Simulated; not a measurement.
# One elementary step

Start structure (C2H2ClF3, singlet), relaxed at PBE0-D4/def2-TZVP:

```
8
angstrom
F -0.7761 -1.4225 -0.6761
C 0.0680 -0.3660 -0.6467
H 1.0899 -0.7094 -0.8177
Cl -0.3555 0.7743 -1.9206
C -0.0541 0.3096 0.7123
F 0.2595 -0.5953 1.6633
F 0.8321 1.3200 0.7908
H -1.0640 0.6892 0.8948
```

The step: C₂H₂ClF₃ (FC(F)C(F)Cl) → C₂HClF₂ (FC(F)=CCl) + HF; bonds formed: F1–H8; bonds broken: F1–C2, C5–H8. Computed with an electronic-structure code (basis: def2-TZVPP and def2-QZVPP); correlated methods freeze the cores. Extrapolation: Hartree–Fock as exp(−7.88 √X), correlation as X^−2.97. Energies below are by CCSD(T) at an estimated basis limit (MP2 extrapolated from triple and quadruple zeta, plus CCSD(T) − MP2 in triple zeta).

Question: What are the electronic barrier and the energy of the step, from the start structure to the end structure? (To be estimated.)

Answer: Computed: Barrier 81.95 kcal/mol; step energy 18.25 kcal/mol (uphill); reverse barrier, their difference, 63.70 kcal/mol. Barrier and step energy count from the start structure, the reverse barrier from the end structure.

The saddle point: One imaginary mode of 1948i cm⁻¹.
| pair | start (Å) | saddle (Å) | end (Å) |
| --- | --- | --- | --- |
| F1–H8 | 2.65 | 1.25 | 0.93 |
| F1–C2 | 1.35 | 1.98 | 3.11 |
| C5–H8 | 1.09 | 1.34 | 2.44 |

Zero-point energy (harmonic, PBE0-D4): ZPE is 27.82 kcal/mol at the start and 22.76 kcal/mol at the saddle, so the barrier goes from 81.95 to 76.88 kcal/mol.

The T1 diagnostic stays at or below 0.021.

For scale, one of the runs: CCSD(T)/def2-TZVPP, 225 basis functions (an equivalent command: `dft run in.yaml --threads 4`). Time: 2.8 min of wall clock on 4 CPU threads; the host was shared. Peak host memory: 4.1 GiB.
